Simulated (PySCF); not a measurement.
CH₄O, triplet, at the geometry of the source list (a higher spin typed on purpose: for a closed-shell molecule this is an excited state).

Here is a job for PySCF.
```python
from pyscf import gto, scf, cc

mol = gto.Mole()
mol.atom = '''
    C    -0.362900    0.007400    0.017200
    O     0.906800   -0.437700   -0.394800
    H    -0.496800   -0.095100    1.099400
    H    -1.089800   -0.623700   -0.490200
    H    -0.538300    1.050700   -0.266200
    H     1.581000    0.098500    0.034600
'''
mol.basis = 'cc-pvdz'
mol.charge = 0
mol.spin = 2
mol.verbose = 4
mol.build()

mf = scf.UHF(mol)
mf.kernel()

mycc = cc.CCSD(mf)
mycc.direct = True
mycc.kernel()
et = mycc.ccsd_t()
print('E(CCSD(T)) = %.10f' % (mycc.e_tot + et))
```

Problem. What does this run give for the total energy, SCF-reference Mulliken (on the basis functions themselves) charges in atom order, coupled-cluster correlation energy (without the perturbative part), SCF-reference HOMO energy, SCF-reference dipole moment, SCF-reference <S^2>?

Solution. 
```yaml
total_energy: -115.1553 Eh
SCF-reference Mulliken (on the basis functions themselves) charges in atom order: C1 0.11, O2 0.27, H3 0.08, H4 0.06, H5 0.08, H6 -0.61
coupled-cluster correlation energy (without the perturbative part): -0.3415 Eh
SCF-reference HOMO energy: -3.44 eV
SCF-reference dipole moment: 4.14 D
SCF-reference <S^2>: 2.009
```

These values belong to the state on which the SCF converged, which isn't shown to be the lowest.
